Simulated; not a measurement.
# Which isomer of BH2NSi gives these data?

These gas-phase data were calculated for one isomer of BH2NSi at PBE-D3(BJ)/def2-SVP (harmonic, unscaled wavenumbers; equilibrium rotational constants with average atomic masses):

| Quantity | Value |
| --- | --- |
| rotational constants | 213.8, 5.6, 5.457 GHz |
| all wavenumbers above 1500 cm⁻¹ | 2797, 1910, 1781 |
| dipole moment | 1.77 D (PBE0/def2-TZVPD) |

Candidates:

(1) `B=N[SiH]`, a singlet
(2) `BN=[Si]`, a singlet

**Question.** Which candidate do the data belong to?

**Answer.** Candidate (1). 1 mode lies between 2350 and 2900 cm⁻¹, one for each B–H bond, while (2) has 2.

The same quantities for all candidates:

|  | rotational constants (GHz) | wavenumbers above 1500 cm⁻¹ | dipole (D) | E above the lowest, PBE-D3(BJ)/def2-SVP (kcal/mol) |
| --- | --- | --- | --- | --- |
| (1) | 213.8, 5.6, 5.457 | 2797, 1910, 1781 | 1.77 | 13.7 |
| (2) | 224.5, 5.648, 5.509 | 2539, 2462 | 2.23 | 0.0 |

Each candidate is one conformer. Programs: an electronic-structure code.

Time and hardware: 6 timed runs behind this (inputs of 5 atoms) needed 3.6 to 19 s of wall time each (median 5.9 s), on one thread of Arm Neoverse V1. The hosts were shared, and the program was a development build.
